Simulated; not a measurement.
## How the smallest direct gap on the k points sampled of BiOI (P4/nmm, No. 129) moves with the method

No measured value is used here.

```csv
level (code),value (eV)
LDA,1.71
PBE,1.85
PBE+SOC,1.25
PBEsol,1.76
PBEsol+SOC,1.17
r²SCAN,2.20
r²SCAN+SOC,1.58
B3LYP (VWN-RPA form),3.01
HSE06,2.62
HSE06+SOC,1.95
r²SCAN0,3.48
G0W0@PBEsol,2.72
```

At these levels the smallest gap is indirect and lower: LDA 1.42, PBE 1.58, PBE+SOC 1.19, PBEsol 1.48, PBEsol+SOC 1.11, r²SCAN 1.94, r²SCAN+SOC 1.52, B3LYP (VWN-RPA form) 2.74, HSE06 2.34, HSE06+SOC 1.89, r²SCAN0 3.23, G0W0@PBEsol 2.46 eV. Computed values are for a static lattice. Levels without +SOC have no spin–orbit coupling; where heavier elements are present it shifts gaps, mostly down, and can invert bands.  G0W0@PBEsol: filled d or f shells below the valence bands can shift G0W0 gaps through exchange with them, which wasn't tested here. Values are at the measured cell. Cutoffs and k meshes differ between the levels. The program's density-functional and Hartree–Fock values are scalar-relativistic unless marked +SOC, with PAW data made under PBE.

The program is a code for electronic structure.
